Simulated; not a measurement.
Gas-phase electronic energies from the program, PBE0-D4/def2-TZVP geometries. CCSD(T)/CBS adds triple-zeta CCSD(T) − MP2 to the extrapolated MP2 energy (def2 sets, frozen cores). DFT in def2-TZVPP. Each species was taken in one conformer, which may not be the lowest.

Reaction (isomerisation): `CC1=C(N)C1` → `CC(C)C#N`

| level | ΔE (kJ/mol) |
| --- | --- |
| LDA (SPW92) | -138.5 |
| ωB97M-V | -201.5 |

Q: What does CCSD(T)/CBS give? (Estimate.)

A: Computed: -213.6 kJ/mol. The listed levels differ from it by 75.1, 12.1 kJ/mol.

Largest T1 diagnostic among the species: 0.011.

From BLYP to BHLYP (50 % exact exchange), in def2-TZVPP and without D4, ΔE moves by −7.6 kJ/mol. Leaving LDA and LC-ωPBE aside and taking each functional with its dispersion term where it has one, the values, not all of them listed here, spread over 41.5 kJ/mol, from B2PLYP to PBE-D4. LDA lies +30.4 kJ/mol from PBE without D4. In def2-TZVPP, CCSD(T) changes the Hartree–Fock value by +14.8 kJ/mol (the triples alone add +1.6 kJ/mol) and MP2 changes it by +18.7 kJ/mol.

CCSD(T)/CBS has its own doubt, a few kJ/mol and more with outer-core shells, so smaller differences from it don't rank the levels.

Wall-clock times of runs on species here (12 atoms): LC-wPBE/def2-TZVPP single point (2 runs), 1.6 to 2.4 s each; PBE0-D4/def2-TZVP vibrational analysis (2 runs), 1.7 to 2.4 min each. They ran on 4 threads of Arm Neoverse V1 or Intel Xeon Platinum 8488C. The hosts were shared, and the program was a development build.
